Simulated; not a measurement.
**Lattice constants (Å) in related cells**

A. ZrB2 (P6/mmm)
B. NbB2 (P6/mmm)

Computed with an electronic-structure code (plane waves, PAW), its PAW set soft_1. Each column's cells are at rest at that level. No structure search was made; lower ones may exist. Distinct lengths of the conventional cell; for sheets those of the run's cell.

```tsv
system	PBE	r2SCAN (own geometry)
A	3.171, 3.543	3.167, 3.552
B	3.107, 3.330	3.101, 3.328
```

With PBE the first length of A exceeds that of B by 0.064 Å. With r2SCAN (own geometry) the first length of A exceeds that of B by 0.066 Å.

The program is an electronic-structure code.
